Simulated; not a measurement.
## A small benchmark: atomisation enthalpy at 298 K

8 molecules with nitrogen; the atomisation enthalpy at 298 K in kJ/mol, computed less measured. Shapes, held fixed at every level: PBE0-D4/def2-TZVP. Flexible molecules stand in one conformer, not always the lowest. Thermal terms are harmonic and unscaled (PBE0-D4/def2-TZVP); the spin-orbit lowering of the free atoms is taken from their spectra. Programs: an electronic-structure code. Measured values: Active Thermochemical Tables, CRC Handbook of Chemistry and Physics.

Levels: A = HF/def2-SVP; B = B3LYP-D4/def2-TZVPP; C = wB97X-V/def2-TZVPP.

```csv
molecule,from tabulated heats,A,B,C
N2 (SMILES N#N),945,-483,+5,+8
C2H3N (acetonitrile),2486,-741,+8,-2
C3H2N2 (malononitrile),3266,-1103,+17,+7
C3H5N (isocyanoethane),3571,-1003,+4,-2
C2H4N2S2 (dithiooxamide),3722,-1393,+17,+13
C4H4N2 (succinonitrile),4475,-1389,+7,0
C4H5N (SMILES N#CC1CC1),4247,-1203,-2,+3
C4H9NO (dimethylacetamide),5779,-1617,+17,+15
```

(1) Sum up the errors.

Results:

(1) 
```csv
level,kind,mean error,mean absolute error,worst case
HF/def2-SVP,Hartree–Fock,-1116.5,1116.5,C4H9NO
B3LYP-D4/def2-TZVPP,global hybrid,+9.1,9.6,C3H2N2
wB97X-V/def2-TZVPP,range-separated hybrid,+5.2,6.2,C4H9NO
```

On this set wB97X-V/def2-TZVPP has the smallest mean absolute error and HF/def2-SVP the largest. HF/def2-SVP is too low in 8 of 8; B3LYP-D4/def2-TZVPP is too high in 7 of 8. For HF/def2-SVP the error grows with the size of the molecule. Hartree–Fock lacks correlation and underbinds. The set is small.

Cost: 32 timed runs behind this (inputs of 2 to 15 atoms) took 0.25 s to 5.4 min of wall time each (median 3.9 s), on 2 to 4 threads of various AMD EPYC, Arm Neoverse and Intel Xeon processors (where recorded), plus one NVIDIA H100 GPU for 4 of the runs. Some hosts and some GPUs were shared, and the program was a development build.
